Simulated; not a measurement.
`FB[SiH3]`. The species carries charge 0 and has multiplicity 1.

```
atom   x (Å)   y (Å)   z (Å)
  F1  -1.209   1.710  -0.639
  B2  -1.075   0.508  -0.107
 Si3   0.756  -0.362   0.071
  H4  -2.089  -0.023   0.262
  H5   0.719  -1.704  -0.575
  H6   1.042  -0.568   1.519
  H7   1.856   0.438  -0.530
```

Q: List the harmonic frequencies (cm⁻¹, unscaled) at PBE0-D4/def2-TZVP. (Estimate.)

A: the program gave: 55, 239, 428, 492, 674, 818, 881, 931, 941, 1109, 1321, 2207, 2212, 2230, 2571.

Q: Is this a minimum?

A: Yes, all 15 modes are real.

Q: Give the ideal-gas thermochemistry at 298.15 K and 1 bar (rigid rotor, harmonic oscillator; point group C1, symmetry number 1).

A: Zero-point energy 102.3 kJ/mol; H(298) − E = 118.1 kJ/mol; entropy 297.3 J/(mol·K), of which translation 160.3, rotation 99.3, vibration 37.6; G(298) − E = 29.5 kJ/mol. Modes under 100 cm⁻¹ are hindered rotations or soft bends, so the harmonic entropy is rough.

Q: Rotational constants (cm⁻¹)?

A: 1.197, 0.1451, 0.1354.

Wall-clock times of runs on this molecule (7 atoms): PBE0-D4/def2-TZVP relaxation, 7.5 s; PBE0-D4/def2-TZVP vibrational analysis, 35 s. They ran on 2 threads (processor not recorded). The program was a development build.
